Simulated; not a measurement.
Input (RI-MP2/cc-pVTZ): A basis named .json is the Basis Set Exchange file of that set.

Input:
```yaml
crystal:
  periodic: [false, false, false]
  atoms:
    - {symbol: C, position_ang: [-0.00000000, -0.00000000, -0.71905699]}
    - {symbol: N, position_ang: [0.00000000, 0.00000000, 0.41165659]}
    - {symbol: H, position_ang: [0.00000000, 0.00000000, 1.43274585]}
basis:
  gaussian:
    orbitals: cc-pVTZ
    fitting: {mean_field: def2-universal-jkfit, correlation: cc-pVTZ-RIFIT.json}
total_charge: 1
magnetization: {spin_polarized: true, initial_magnetization: 1}
correlation: {method: mp2, electrons: outside_noble_gas}
```

Output:

```
WARN dft: RAYON_NUM_THREADS=1 ignored (pool sized by the plan → 1); use --threads N
Functional definition: HF
integrals: 0.01 GiB planned
170 factors; integrals over basis functions are off by at most 8.7e-1 eV
192 factors; integrals over basis functions are off by at most 6.9e-1 eV
mean field: 0.09 GiB planned
mean field evaluation 1: about -2511.3924 eV, gradient 3.7e1 eV
mean field evaluation 2: about -2513.5051 eV, gradient 2.9e1 eV
mean field evaluation 4: about -2516.7921 eV, gradient 1.9e0 eV
mean field evaluation 8: about -2517.0443 eV, gradient 2.6e-1 eV
mean field evaluation 16: about -2515.2563 eV, gradient 1.2e0 eV
mean field evaluation 32: about -2515.1360 eV, gradient 1.5e-2 eV
mean field -2517.04478973 eV, -92.4996899084 hartree, gradient 1.7e-6 eV, S^2 1.023623; 5 other end points of the search recorded, 0 dependent functions left out
2 core orbitals not correlated
reference -2517.04478973 eV, -92.4996899084 hartree; 5, 4 occupied and 67, 68 virtual orbitals, 192 factors
second order -7.44800477 eV of doubles, -0.00000000 eV of singles
Total energy: -2524.49279451 eV, -92.7733990354 hartree
```

The determinant is spin-contaminated: <S^2> is 1.02 against 0.75 for a pure state.
